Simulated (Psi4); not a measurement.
# C2H2 (acetylene): M06-2X/cc-pVTZ (sweep point 9)

What is the vertical electron affinity of C2H2 (acetylene) at M06-2X/cc-pVTZ (sweep point 9)? 

The results are computed with Psi4 1.11.

**1. The system as given**

C2H2 has 4 atoms, charge 0, and is taken as a singlet. SMILES: `C#C`. The shape is that of a PBE0-D4/def2-TZVP optimisation.

Bond lengths: C1–C2 1.197 Å, C1–H3 1.065 Å, C2–H4 1.065 Å. Angles: C1–C2–H4 180.0°, C2–C1–H3 180.0°.

**2. The energy at M06-2X/cc-pVTZ (sweep point 9)**

job.inp

```
memory 1600 MB

molecule mol {
  0 1
  C      0.155500    -0.542100     0.200400
  C     -0.155500     0.542100    -0.200400
  H      0.432200    -1.506500     0.556900
  H     -0.432200     1.506500    -0.556900
  symmetry c1
}

set {
  basis cc-pVTZ
  reference rks
  puream true
  scf_type pk
  dft_radial_points 99
  dft_spherical_points 590
}

e, wfn = energy('m06-2x', return_wfn=True)
```

Started as:

```console
$ psi4 -n 1 job.inp job.out
```

job.out:

```text
[...]
  Running in c1 symmetry.
[...]
  Nuclear repulsion =   24.845404811350292
[...]
  Multiplicity = 1
[...]
  Nalpha       = 7
  Nbeta        = 7
[...]
    Number of basis functions: 88
[...]
   @RKS iter   1:   -77.20160442143089   -5.79740e-01   5.83668e-03 ADIIS/DIIS
[...]
   @RKS iter   5:   -77.32448614482345   -4.88591e-07   8.10093e-07 DIIS
[...]
    Orbital Energies [Eh]
    ---------------------
    Doubly Occupied:
       1A    -10.547091     2A    -10.544209     3A     -0.851997
       4A     -0.645608     5A     -0.565099     6A     -0.357466
       7A     -0.357466
[...]
  @RKS Final Energy:   -77.32448614482345
   => Energetics <=
    Nuclear Repulsion Energy =             24.8454048113502921
    One-Electron Energy =                -152.0475409285110970
    Two-Electron Energy =                  55.4125728812258558
    DFT Exchange-Correlation Energy =      -5.5349229088885092
    Empirical Dispersion Energy =           0.0000000000000000
    VV10 Nonlocal Energy =                  0.0000000000000000
    Total Energy =                        -77.3244861448234531
[...]
 Multipole Moments:
 ------------------------------------------------------------------------------------
     Multipole            Electronic (a.u.)      Nuclear  (a.u.)        Total (a.u.)
 ------------------------------------------------------------------------------------
 L = 1.  Multiply by 2.5417464519 to convert [e a0] to [Debye]
 Dipole X            :         -0.0000000            0.0000000           -0.0000000
 Dipole Y            :          0.0000000            0.0000000            0.0000000
 Dipole Z            :         -0.0000000            0.0000000           -0.0000000
 Magnitude           :                                                    0.0000000
[...]
```

Wall time 7.5 s (1 thread of Intel Xeon 6975P-C (Granite Rapids), shared host); peak memory 1 GiB.

**3. The doublet anion, same level**

c2h2.dat

```
memory 1600 MB

molecule mol {
  -1 2
  C      0.155500    -0.542100     0.200400
  C     -0.155500     0.542100    -0.200400
  H      0.432200    -1.506500     0.556900
  H     -0.432200     1.506500    -0.556900
  symmetry c1
}

set globals {
  reference uks
  puream true
  scf_type pk
  dft_radial_points 99
  dft_spherical_points 590
  maxiter 150
}

energy("m06-2x/cc-pVTZ")
```

Started as:

```console
$ psi4 c2h2.dat c2h2.out -n 1
```

c2h2.out:

```text
[...]
  Running in c1 symmetry.
[...]
  Nuclear repulsion =   24.845404811350292
[...]
  Multiplicity = 2
[...]
  Nalpha       = 8
  Nbeta        = 7
[...]
    Number of basis functions: 88
[...]
   @UKS iter   1:   -76.85559751010226   -2.33733e-01   8.97560e-03 DIIS/ADIIS
[...]
   @UKS iter   8:   -77.19709890245568   -3.45461e-08   4.67630e-07 DIIS
[...]
   @S^2 Observed:                7.518445702E-01
[...]
    Orbital Energies [Eh]
    ---------------------
    Alpha Occupied:
       1A    -10.238380     2A    -10.235684     3A     -0.563868
       4A     -0.366789     5A     -0.281242     6A     -0.091517
       7A     -0.081232     8A      0.181028
    Alpha Virtual:
       9A      0.279102    10A      0.307831    11A      0.325057
      12A      0.452053    13A      0.529869    14A      0.563612
      15A      0.563784    16A      0.619881    17A      0.668971
      18A      0.682873    19A      0.708497    20A      0.890594
      21A      0.898575    22A      0.903815    23A      0.913595
      24A      0.919596    25A      1.053870    26A      1.164021
[...]
  @UKS Final Energy:   -77.19709890245568
   => Energetics <=
    Nuclear Repulsion Energy =             24.8454048113502921
    One-Electron Energy =                -155.9795459282023842
    Two-Electron Energy =                  59.6053758919999268
    DFT Exchange-Correlation Energy =      -5.6683336776034920
    Empirical Dispersion Energy =           0.0000000000000000
    VV10 Nonlocal Energy =                  0.0000000000000000
    Total Energy =                        -77.1970989024556786
[...]
 Multipole Moments:
 ------------------------------------------------------------------------------------
     Multipole            Electronic (a.u.)      Nuclear  (a.u.)        Total (a.u.)
 ------------------------------------------------------------------------------------
 L = 1.  Multiply by 2.5417464519 to convert [e a0] to [Debye]
 Dipole X            :         -0.0000000            0.0000000           -0.0000000
 Dipole Y            :         -0.0000000            0.0000000           -0.0000000
 Dipole Z            :          0.0000000            0.0000000            0.0000000
 Magnitude           :                                                    0.0000000
[...]
```

Wall time 14 s (1 thread of Intel Xeon 6975P-C (Granite Rapids), shared host); peak memory 1 GiB.

**4. Outcome**

At M06-2X/cc-pVTZ (sweep point 9):

```
                                         quantity         value
                       singlet C2H2: total energy  -77.32449 Eh
                      singlet C2H2: dipole moment        0.00 D
                        singlet C2H2: HOMO energy      -9.73 eV
                        singlet C2H2: LUMO energy       1.99 eV
                      singlet C2H2: HOMO–LUMO gap      11.72 eV
                      doublet anion: total energy  -77.19710 Eh
doublet anion: HOMO energy (highest over α and β)       4.93 eV
 doublet anion: LUMO energy (lowest over α and β)       7.30 eV
                              doublet anion: ⟨S²⟩         0.752
vertical electron affinity (to the doublet anion)     -3.466 eV
```

In words: The anion lies 3.47 eV (334 kJ/mol) above the neutral: the electron isn't bound at this level, and such a value depends on the basis. Without diffuse functions anions come out too high. The HOMO (doublet anion) lies at positive energy, 4.93 eV; only total energies tell whether the electron is bound.
